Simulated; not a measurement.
A nudged elastic band was laid between two geometries of CH4N2 (7 atoms, charge 0, multiplicity 1).

These are results of RKS r2SCAN-D4/6-31G*, not measurements.

```json
{
 "movable images": "5",
 "climbing image": "yes",
 "spring": "5.0 eV/Å²",
 "optimiser": "quadratic models (default)",
 "start path": "through a guess of the saddle point",
 "force threshold": "0.05 eV/Å",
 "iteration limit": "60",
 "end points": "relaxed"
}
```

Image 0:

```xyz
7
Properties=species:S:1:pos:R:3
N -0.914 -0.843 -0.584
C -0.229 0.172 -0.208
N 0.983 0.031 0.424
H -1.736 -0.524 -1.098
H -0.490 1.228 -0.383
H 1.277 0.775 1.042
H 1.171 -0.907 0.762
```

Image 6:

```xyz
7
Properties=species:S:1:pos:R:3
N -0.631 -0.833 -0.228
C 0.017 0.346 0.051
N 1.126 0.369 0.692
H -1.234 -0.853 -1.039
H -0.549 1.227 -0.291
H 1.398 1.338 0.862
H -0.065 -1.663 -0.094
```

(1) Which bonds break or form, and what moves?

(2) What energy profile does the band end with?

(3) What is the geometry of the highest image?

(4) What are the harmonic wavenumbers there?

## Answers

(1) Bonds broken: N3–H7. Bonds formed: N1–H7.  The two ends are copies of one structure, up to a mirror image or an exchange of like atoms.

(2) The forces met the threshold. The highest image is number 3 of 0 to 6, 44.8 kcal/mol above the ends, which have the same energy within 2 meV. A vibrational analysis at the climbing image gives one clearly imaginary mode, 1866i cm⁻¹: a first-order saddle point. The orbitals stay closed-shell, which can raise the energy where a bond breaks towards radicals; this wasn't checked here.

```tsv
image	path coordinate (Å)	energy (kcal/mol)	N3–H7 (Å)	N1–H7 (Å)
0	0.00	0.0	1.01	2.48
1	0.40	4.9	1.02	2.12
2	0.80	23.9	1.09	1.74
3	1.19	44.8	1.37	1.37
4	1.59	23.8	1.74	1.09
5	1.99	4.9	2.13	1.02
6	2.39	0.0	2.48	1.01
```

(3) 
```xyz
7
Properties=species:S:1:pos:R:3
N -0.744 -0.772 -0.315
C -0.151 0.393 -0.112
N 1.009 0.127 0.466
H -1.412 -0.900 -1.073
H -0.542 1.380 -0.370
H 1.460 0.806 1.078
H 0.442 -1.102 0.280
```

(4) 1866i, 544, 608, 838, 973, 1060, 1155, 1165, 1278, 1446, 1617, 2006, 3153, 3522, 3531 cm⁻¹.

The run took 2.4 min on 1 thread of Arm Neoverse N1 (shared host), peak memory 0.11 GiB.
